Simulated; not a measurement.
Reaction: HSiOF3 (trifluoro(hydroxy)silane, SMILES F[Si](F)(O)F) → HO (SMILES [OH], doublet) + SiF3 (SMILES F[Si](F)F, doublet) (the O-Si bond breaks)
Each species at its own B3LYP-D3(BJ)/def2-TZVP minimum, one conformer.

Total energies in hartree. Open shells are spin-unrestricted; no spin-orbit coupling. Correlated methods leave the cores frozen. No relativity.

```tsv
species	HF/cc-pV(T+d)Z	CCSD(T)/cc-pV(T+d)Z	HF/cc-pV(Q+d)Z	CCSD(T)/cc-pV(Q+d)Z	CCSD(T)/cc-pV(D+d)Z	CCSDT(Q)/cc-pV(D+d)Z
1: HSiOF3 (trifluoro(hydroxy)silane, SMILES F[Si](F)(F)O)	-663.14387	-664.28001	-663.18467	-664.42029	-663.82067	-663.82323
2: HO (SMILES [OH], doublet)	-75.41896	-75.63769	-75.42557	-75.66159	-75.55935	-75.55979
3: SiF3 (SMILES F[Si](F)F, doublet)	-587.54784	-588.41650	-587.58229	-588.53019	-588.05106	-588.05313
```

Task: Work out the bond dissociation energy (0 K, harmonic B3LYP-D3(BJ) zero-point energies) in kcal/mol: take Hartree-Fock from cc-pV(Q+d)Z, extrapolate the CCSD(T) correlation energy as X^-3 (X = 3, 4), and add CCSDT(Q) - CCSD(T) in cc-pV(D+d)Z. The further terms named in the bracket sum to -0.00670 hartree. 1 hartree = 627.51 kcal/mol.

Result: 
Species 1: correlation (64·(-1.23562) - 27·(-1.13614))/37 = -1.30821; step -0.00256; E1 = -663.18467 + (-1.30821) + (-0.00256) = -664.49544
Species 2: correlation (64·(-0.23602) - 27·(-0.21873))/37 = -0.24864; step -0.00044; E2 = -75.42557 + (-0.24864) + (-0.00044) = -75.67465
Species 3: correlation (64·(-0.94790) - 27·(-0.86866))/37 = -1.00572; step -0.00207; E3 = -587.58229 + (-1.00572) + (-0.00207) = -588.59008
-1·E1 +1·E2 +1·E3 -0.00670 = 0.22401 hartree = 140.6 kcal/mol.
